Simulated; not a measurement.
The input, for the program:

```yaml
crystal:
  periodic: [false, false, false]
  atoms:
    - {symbol: Si, position_ang: [0.000000, 0.012115, 1.651201]}
    - {symbol: N, position_ang: [0.000000, 0.088287, 0.075829]}
    - {symbol: Si, position_ang: [0.000000, -0.105959, -1.618018]}
    - {symbol: H, position_ang: [0.000000, 1.388038, -1.978355]}
basis:
  gaussian: {orbitals: cc-pVTZ}
magnetization: {spin_polarized: false}
correlation: {method: ccsd_t, electrons: outside_noble_gas}
```

```sh
$ dft run in.yaml --threads 1 --pin off --events-out ev --progress --plain --max-ram 4096MiB --backend cpu
```

Output:

```
676 factors; integrals over basis functions are off by at most 1.4e-3 eV
mean field evaluation 1: about -17217.4699 eV, gradient 4.4e1 eV
mean field evaluation 2: about -17217.6121 eV, gradient 4.4e1 eV
mean field evaluation 4: about -17222.0130 eV, gradient 3.8e0 eV
mean field evaluation 8: about -17222.0869 eV, gradient 2.0e-1 eV
mean field evaluation 16: about -17217.6255 eV, gradient 4.3e1 eV
mean field evaluation 32: about -17215.9334 eV, gradient 3.4e-6 eV
mean field evaluation 64: about -17215.9334 eV, gradient 1.4e-3 eV
mean field -17222.08720003 eV, -632.9000310513 hartree, gradient 9.0e-6 eV, S^2 0.000000; 3 other end points of the search recorded, 0 dependent functions left out; unrestricted orbitals would lower it
determinant -17222.08720003 eV, -632.9000310513 hartree, with singles and doubles -17233.58445515 eV, -633.3225473835 hartree
determinant -17215.93342484 eV, -632.6738839841 hartree, with singles and doubles -17228.09190119 eV, -633.1206997485 hartree
11 core orbitals not correlated: weight in the atoms' cores, before any rotation towards them, 1.000 or more for the frozen orbitals, at most 0.000 for the correlated occupied ones
reference -17222.08720003 eV, -632.9000310513 hartree; 7, 7 occupied and 94, 94 virtual orbitals, 676 factors
second order -10.72604479 eV of doubles, -0.00000000 eV of singles
cycle   1  -11.31584637 eV  change   -7.0e-1 eV  update   2.9e-2
cycle   2  -11.34999590 eV  change   -3.4e-2 eV  update   6.4e-3
cycle   3  -11.34588218 eV  change    4.1e-3 eV  update   3.8e-3
cycle   4  -11.34712872 eV  change   -1.2e-3 eV  update   1.5e-3
cycle   5  -11.34775089 eV  change   -6.2e-4 eV  update   8.3e-4
cycle   6  -11.34758704 eV  change    1.6e-4 eV  update   3.0e-4
cycle   7  -11.34767265 eV  change   -8.6e-5 eV  update   1.2e-4
cycle   8  -11.34772608 eV  change   -5.3e-5 eV  update   5.0e-5
cycle   9  -11.34771711 eV  change    9.0e-6 eV  update   2.3e-5
cycle  10  -11.34770466 eV  change    1.2e-5 eV  update   9.0e-6
perturbative correction -0.63193243 eV, -0.0232230886 hartree
Total energy: -17234.06683713 eV, -633.3402745944 hartree
```

Ran on 1 thread of AMD EPYC 7R13, shared host: 5.5 s wall, 0.35 GiB peak host memory.
